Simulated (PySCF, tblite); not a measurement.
# C3H7N: geometry, vibrations

What do calculations give for the geometry, vibrations of C3H7N (`CN1CC1`)?

Programs: tblite 0.8.0 and PySCF 2.14.0, with routines of our own; each step states its level. All values are computed. Atoms count from 0.

### Step 1. The starting structure

11 atoms, charge 0, multiplicity 1; geometry from: start built from the parent or by distance geometry.

### Step 2. Optimising the geometry with GFN2-xTB

The job: settings as JSON, then the geometry in Å.

```
{"job": {"kind": "relax", "xc": "GFN2-xTB", "basis": "xTB"}, "charge": 0, "multiplicity": 1}
C      1.407500     0.274500     0.090300
N      0.054300     0.458300    -0.455500
C     -1.080700     0.399500     0.401700
C     -0.798900    -0.705800    -0.604500
H      1.974300    -0.485800    -0.449800
H      1.302300     0.084400     1.162700
H      1.953200     1.243100    -0.068700
H     -1.060600     0.053100     1.439400
H     -1.908900     1.074300     0.067400
H     -0.325000    -1.637400    -0.198700
H     -1.506700    -0.752900    -1.436400
```

Run with:

```sh
OMP_NUM_THREADS=1 python redox_run.py task.json out
```

This one command runs all jobs of the session in turn.

Standard output:

```text
step      E/eV     max force
  0    -350.09982    1.568
  1    -350.22307    0.922
  2    -350.30327    0.583
  3    -350.33076    0.496
  4    -350.36149    0.586
  5    -350.38360    0.484
  6    -350.39964    0.262
  7    -350.40657    0.198
  8    -350.41067    0.193
  9    -350.41301    0.153
 10    -350.41450    0.089
 11    -350.41551    0.100
 12    -350.41642    0.088
 13    -350.41725    0.092
 14    -350.41796    0.080
 15    -350.41871    0.106
 16    -350.41974    0.113
 17    -350.42115    0.135
 18    -350.42272    0.127
 19    -350.42430    0.115
 20    -350.42624    0.183
 21    -350.42916    0.239
 22    -350.43355    0.270
 23    -350.43864    0.212
 24    -350.44305    0.171
 25    -350.44607    0.162
 26    -350.44842    0.233
 27    -350.45143    0.193
 28    -350.45474    0.131
 29    -350.45819    0.096
 30    -350.45897    0.100
 31    -350.46013    0.099
 32    -350.46088    0.080
 33    -350.46182    0.090
 34    -350.46264    0.079
 35    -350.46297    0.062
 36    -350.46344    0.049
 37    -350.46385    0.051
 38    -350.46411    0.037
 39    -350.46421    0.023
 40    -350.46426    0.024
 41    -350.46433    0.028
 42    -350.46444    0.031
 43    -350.46452    0.026
 44    -350.46456    0.011
 45    -350.46457    0.008
```

Relaxation path: (not every step is listed)

| step | energy from step 0 (eV) | largest force (eV/Å) |
| --- | --- | --- |
| 0 | 0.0000 | 1.5684 |
| 1 | -0.1232 | 0.9216 |
| 2 | -0.2034 | 0.5828 |
| 3 | -0.2309 | 0.4965 |
| 4 | -0.2617 | 0.5859 |
| 5 | -0.2838 | 0.4841 |
| 6 | -0.2998 | 0.2616 |
| 7 | -0.3067 | 0.1978 |
| 8 | -0.3108 | 0.1934 |
| 11 | -0.3157 | 0.1003 |
| 14 | -0.3181 | 0.0799 |
| 17 | -0.3213 | 0.1350 |
| 20 | -0.3264 | 0.1825 |
| 23 | -0.3388 | 0.2123 |
| 26 | -0.3486 | 0.2328 |
| 29 | -0.3584 | 0.0959 |
| 32 | -0.3611 | 0.0799 |
| 35 | -0.3631 | 0.0618 |
| 38 | -0.3643 | 0.0372 |
| 40 | -0.3644 | 0.0240 |
| 41 | -0.3645 | 0.0279 |
| 42 | -0.3646 | 0.0307 |
| 43 | -0.3647 | 0.0264 |
| 44 | -0.3647 | 0.0112 |
| 45 | -0.3647 | 0.0082 |

Distances of close pairs at the start and the end, largest changes first:

| bond | before (Å) | after (Å) | change (Å) |
| --- | --- | --- | --- |
| C2–C3 | 1.521 | 1.479 | -0.042 |
| C2–H8 | 1.119 | 1.081 | -0.038 |
| C3–H9 | 1.121 | 1.086 | -0.035 |
| C0–H6 | 1.123 | 1.090 | -0.033 |
| C0–N1 | 1.471 | 1.441 | -0.030 |
| N1–C2 | 1.424 | 1.440 | +0.016 |
| C3–H10 | 1.093 | 1.081 | -0.012 |
| N1–C3 | 1.451 | 1.440 | -0.011 |

The next job starts from the end point, and lists it.

### Step 3. Vibrational analysis with GFN2-xTB

The job: settings as JSON, then the geometry in Å.

```
{"job": {"kind": "ir", "xc": "GFN2-xTB", "basis": "xTB"}, "charge": 0, "multiplicity": 1}
C      1.363562     0.266784     0.064648
N      0.064915     0.394119    -0.545604
C     -1.084542     0.441183     0.320004
C     -0.810316    -0.748725    -0.514044
H      2.050366    -0.161488    -0.665419
H      1.360959    -0.368001     0.962811
H      1.720010     1.259981     0.338526
H     -0.933841     0.357763     1.392090
H     -1.859846     1.134139     0.024811
H     -0.472698    -1.653501    -0.017666
H     -1.387720    -0.916913    -1.412084
```

Standard output:

```text
mode    cm-1     km/mol
  1     194.4      0.73
  2     371.4      1.34
  3     378.1      4.69
  4     791.0      4.94
  5     870.6     15.31
  6     958.0      0.00
  7     965.8      0.17
  8    1037.5      2.32
  9    1065.7      1.25
 10    1068.8      0.32
 11    1119.5      0.28
 12    1130.1      7.12
 13    1165.0      1.50
 14    1218.4     17.78
 15    1361.0      6.85
 16    1409.4      2.89
 17    1437.9      0.78
 18    1481.9      1.05
 19    1488.4     10.62
 20    1490.6      3.72
 21    2870.8     84.20
 22    3003.3      7.55
 23    3008.6     52.97
 24    3011.3     26.98
 25    3015.6     76.47
 26    3070.8     24.36
 27    3078.1     48.83
ZPE 251.586  H(298)-E 265.892  G(298)-E 182.247 kJ/mol  S 280.55 J/(mol K)
```

Which atoms move in the most intense modes:

| cm⁻¹ | km/mol | atoms |
| --- | --- | --- |
| 871 | 15.3 | C0 22 %, N1 16 %, C3 11 %, C2 11 % |
| 1218 | 17.8 | N1 32 %, C0 13 %, H5 12 % |
| 2871 | 84.2 | H5 93 % |
| 3009 | 53.0 | H7 38 %, H9 34 %, H6 16 % |
| 3011 | 27.0 | H4 58 %, H6 32 % |
| 3016 | 76.5 | H7 44 %, H9 43 % |
| 3071 | 24.4 | H8 55 %, H10 38 % |
| 3078 | 48.8 | H10 54 %, H8 37 % |

### Step 4. Relaxing the molecule at PBE0-D3(BJ)/def2-SVP

The job, as its differences from that of step 3:

```diff
@@ -1,2 +1,2 @@
-{"job": {"kind": "ir", "xc": "GFN2-xTB", "basis": "xTB"}, "charge": 0, "multiplicity": 1}
+{"job": {"xc": "PBE0", "basis": "def2-SVP", "d3": "d3bj", "grid": 1, "kind": "geom"}, "charge": 0, "multiplicity": 1}
 C      1.363562     0.266784     0.064648
```

Standard output:

```text
step   0  E = -172.90176667  max force = 0.009845
step   1  E = -172.90273968  max force = 0.002089
step   2  E = -172.90275381  max force = 0.000058
optimisation converged
```

Run time: 6.8 s. Hardware: 1 thread of Arm Neoverse V1, shared host.

The steps of the relaxation:

| step | energy from step 0 (eV) | largest force component (eV/Å) |
| --- | --- | --- |
| 0 | 0.0000 | 0.5063 |
| 1 | -0.0265 | 0.1074 |
| 2 | -0.0269 | 0.0030 |

Distances of close pairs at the start and the end, largest changes first:

| bond | before (Å) | after (Å) | change (Å) |
| --- | --- | --- | --- |
| C3–H10 | 1.081 | 1.096 | +0.015 |
| C2–H8 | 1.081 | 1.096 | +0.015 |
| C3–H9 | 1.086 | 1.099 | +0.013 |
| C2–H7 | 1.086 | 1.099 | +0.013 |
| C0–H5 | 1.100 | 1.112 | +0.012 |
| C0–H4 | 1.090 | 1.101 | +0.011 |
| C0–H6 | 1.090 | 1.101 | +0.011 |
| C2–C3 | 1.479 | 1.485 | +0.006 |

The final coordinates are the input of the step that follows.

| at the end point | value |
| --- | --- |
| point group (found at 0.08 Å tolerance) | Cs |
| rotational constants (GHz, main isotopes) | 16.780, 7.250, 6.143 |
| dipole moment (D) | 1.18 |

### Step 5. Harmonic vibrations (C3H7N): PBE0-D3(BJ)/def2-SVP

The job: settings as JSON, then the geometry in Å.

```
{"job": {"xc": "PBE0", "basis": "def2-SVP", "d3": "d3bj", "grid": 2, "kind": "hessian"}, "charge": 0, "multiplicity": 1}
C      1.356086     0.262864     0.056571
N      0.060932     0.397910    -0.558043
C     -1.084524     0.454510     0.312737
C     -0.814738    -0.744556    -0.520716
H      2.063861    -0.177361    -0.662707
H      1.350924    -0.375251     0.967397
H      1.737197     1.256180     0.339780
H     -0.917249     0.352211     1.394204
H     -1.873388     1.163802     0.038711
H     -0.467626    -1.644750     0.005728
H     -1.399064    -0.942976    -1.426091
```

Standard output:

```text
coarse grid: 8664 points
cycle   1  E = -172.8635009700  dE =  4.068e-01  |g| = 2.389e-01  |ddm| = 3.183e+00
cycle   2  E = -172.8652184085  dE = -1.717e-03  |g| = 2.423e-01  |ddm| = 6.481e-01
cycle   3  E = -172.8799446679  dE = -1.473e-02  |g| = 5.447e-02  |ddm| = 3.382e-01
cycle   4  E = -172.8804804445  dE = -5.358e-04  |g| = 1.829e-02  |ddm| = 5.173e-02
cycle   5  E = -172.8805502790  dE = -6.983e-05  |g| = 4.065e-03  |ddm| = 1.679e-02
cycle   6  E = -172.8805539069  dE = -3.628e-06  |g| = 6.157e-04  |ddm| = 4.452e-03
final grid: 82224 points
cycle   7  E = -172.9027434038  dE = -1.986e-05  |g| = 6.552e-03  |ddm| = 2.047e-02
cycle   8  E = -172.9027406581  dE =  2.746e-06  |g| = 7.400e-03  |ddm| = 1.518e-02
cycle   9  E = -172.9027548943  dE = -1.424e-05  |g| = 7.234e-04  |ddm| = 8.288e-03
cycle  10  E = -172.9027550014  dE = -1.070e-07  |g| = 1.427e-04  |ddm| = 6.777e-04
cycle  11  E = -172.9027550055  dE = -4.116e-09  |g| = 2.452e-05  |ddm| = 1.323e-04
cycle  12  E = -172.9027550056  dE = -1.120e-10  |g| = 1.078e-05  |ddm| = 3.008e-05
cycle  13  E = -172.9027550056  dE = -2.927e-11  |g| = 1.166e-06  |ddm| = 9.992e-06
converged SCF energy = -172.9027550056

mode    cm-1
  1     248.7
  2     367.3
  3     383.6
  4     777.9
  5     846.1
  6     949.5
  7    1022.9
  8    1046.6
  9    1106.5
 10    1108.6
 11    1140.6
 12    1146.9
 13    1194.7
 14    1227.7
 15    1381.9
 16    1432.9
 17    1461.1
 18    1467.9
 19    1468.1
 20    1522.8
 21    2963.2
 22    3097.4
 23    3100.3
 24    3104.3
 25    3149.5
 26    3198.4
 27    3207.5
ZPE 257.932  H(298)-E 271.983  G(298)-E 188.921 kJ/mol  S 278.59 J/(mol K)
```

It took 91 s on 1 thread of Arm Neoverse V1, shared host; peak memory 1.4 GiB.

Zero-point energy 257.93 kJ/mol (xTB gave 251.59).

### Step 6. Results

```
                                 quantity                  value
strongest single infrared mode (GFN2-xTB)   2871 cm⁻¹, 84 km/mol
             zero-point energy (GFN2-xTB)          60.1 kcal/mol
                              point group                     Cs
     rotational constants (main isotopes)  16.78, 7.25, 6.14 GHz
```

What this shows: All 27 modes are real, so the xTB geometry is a minimum. The strongest single mode, at 2871 cm⁻¹, moves mainly H5. Unscaled tight-binding wavenumbers are off by several per cent, some by more. Its intensities can rank the bands wrongly. Over 2 steps the energy fell by 0.027 eV; of the close pairs, C3–H10 changed most, 1.081 to 1.096 Å (PBE0/def2-SVP).
